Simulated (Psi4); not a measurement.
The Psi4 input:
```
memory 2 GB

molecule {
0 6
C    -0.02097005    0.18801536    0.95068298
C     0.00630951    0.22182388   -0.35025560
F    -0.03482227   -0.77428364    1.82927975
F     0.01570563    1.33880864   -1.05329788
F     0.02889033   -0.83775117   -1.17626680
}

set {
  basis 6-31g*
  reference uks
}

energy('tpss')
print_variables()
```

Task: Estimate the nuclear repulsion energy that TPSS/6-31G* (Psi4) returns for this input.

Result: 161.7741 Eh

Task: What is the computed dipole moment (TPSS/6-31G*)?

Result: 1.00 D

Task: Estimate the <S^2> that TPSS/6-31G* returns for this input.

Result: 8.756

The input sets a sextet, an excited spin state of the trifluorovinyl radical, whose ground state is a doublet. The dipole moment and <S^2> belong to the sextet solution on which the SCF converged, which isn't shown to be the lowest sextet. The nuclear repulsion energy depends on the geometry alone.
